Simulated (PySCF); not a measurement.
# Electric field gradients and quadrupole coupling constants

Compound: C₄H₅FO.
Structure used (PBE0-D3(BJ)/def2-SVP), in Å, numbered top down from 1:
```xyz
11
C4H5FO angstrom
O      1.5923   -0.8643    0.4732
C      0.6273   -0.2563   -0.3281
C     -0.8197   -0.7514   -0.0458
C     -1.1767    0.6893    0.2680
C      0.0846    1.0855    0.0833
F      0.7082    2.2456    0.1758
H      2.4286   -0.4075    0.3347
H      0.8882   -0.3095   -1.4045
H     -0.8404   -1.4388    0.8133
H     -1.3354   -1.2126   -0.9036
H     -2.1126    1.1897    0.5184
```

Field gradients from the PBE0/pcSseg-1 density (PySCF, non-relativistic), principal values in atomic units, ordered |Vxx| ≤ |Vyy| ≤ |Vzz|:

```json
{"atom": "O1", "Vxx": "0.1445", "Vyy": "1.8554", "Vzz": "-1.9999"}
```

Find the asymmetry η = (Vxx − Vyy)/Vzz and the couplings χ = eQV/h (234.96 MHz × Q in barn × V in au), with Q(17O) = −0.0256 b.

```tsv
atom	environment	nucleus	η	χzz (MHz)	χxx (MHz)	χyy (MHz)
O1	alcohol oxygen	17O	0.86	12.03	-0.87	-11.16
```

The tensor is traceless: Vxx + Vyy + Vzz = 0.

What is Vzz at O1 in SI units (1 au = 9.71736 × 10²¹ V/m²)?

-1.9999 au = -19.434 × 10²¹ V/m².

And the gradient at the other heavy atoms, for which no coupling is worked out here?

| atom | environment | Vzz (au) | η |
| --- | --- | --- | --- |
| C2 | carbinol carbon (C–OH) | 0.281 | 0.31 |
| C3 | allylic carbon | -0.101 | 0.23 |
| C4 | alkene CH carbon | 0.181 | 0.78 |
| C5 | vinylic C–F carbon | -0.434 | 0.79 |
| F6 | vinyl fluorine | 2.784 | 0.14 |

Were the hydrogens deuterons (Q(2H) = 0.00286 b), χzz would run from 181 kHz (H8) to 315 kHz (H7).

Geometry: PBE0-D3(BJ)/def2-SVP, one conformer, isolated molecule. A larger basis could move these couplings by a tenth or more.

The run behind these numbers computed NMR shieldings as well. Time: 8.6 s wall. Hardware: x86-64 server, one thread (shared host).
